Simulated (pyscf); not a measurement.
`[F][C]([F])([O][SiH3])[O][SiH3]` + `[FH]` -> `[F][SiH3]` + `[OH][C]([F])([F])[O][SiH3]` (four-centre exchange; singlet surface; O–Si, F–H broken, F–Si, H–O formed). PySCF, gas phase, ωB97X-D3(BJ)/def2-SVP geometries. Energies in kcal/mol from the separated reactants.

```json
[
 {"level": "ωB97X-D3(BJ)/def2-TZVP", "barrier": "21.8", "reaction energy": "-10.5"},
 {"level": "PBE/def2-TZVP", "barrier": "17.0", "reaction energy": "-12.7"},
 {"level": "r²SCAN/def2-TZVP", "barrier": "(withheld)", "reaction energy": "-12.3"},
 {"level": "PBE0-D3(BJ)/def2-TZVP", "barrier": "(withheld)", "reaction energy": "(withheld)"},
 {"level": "M06-2X/def2-TZVP", "barrier": "21.9", "reaction energy": "-10.8"},
 {"level": "HF/def2-TZVP", "barrier": "38.8", "reaction energy": "-14.0"}
]
```

What belongs in the gaps?


- r²SCAN/def2-TZVP, barrier: 18.5
- PBE0-D3(BJ)/def2-TZVP, barrier: 19.9
- PBE0-D3(BJ)/def2-TZVP, reaction energy: -11.0

The functionals in the table span 4.9 kcal/mol in this barrier, from PBE to M06-2X. On the reactant side the descent ends in a complex, 5.2 kcal/mol under the separated species and 27.0 kcal/mol under the saddle at ωB97X-D3(BJ)/def2-TZVP. On the product side the descent ends in a complex (not fully relaxed), 4.7 kcal/mol under the separated species and 37.1 kcal/mol under the saddle at ωB97X-D3(BJ)/def2-TZVP. F–C(F)(O–SiH₃)–O–SiH₃ lies 35.2 kcal/mol over its isomer F–CH(F)–O–SiH₂–O–SiH₃ (electronic energy, ωB97M-D3(BJ)). One saddle was located; it need not be the lowest between these sides.
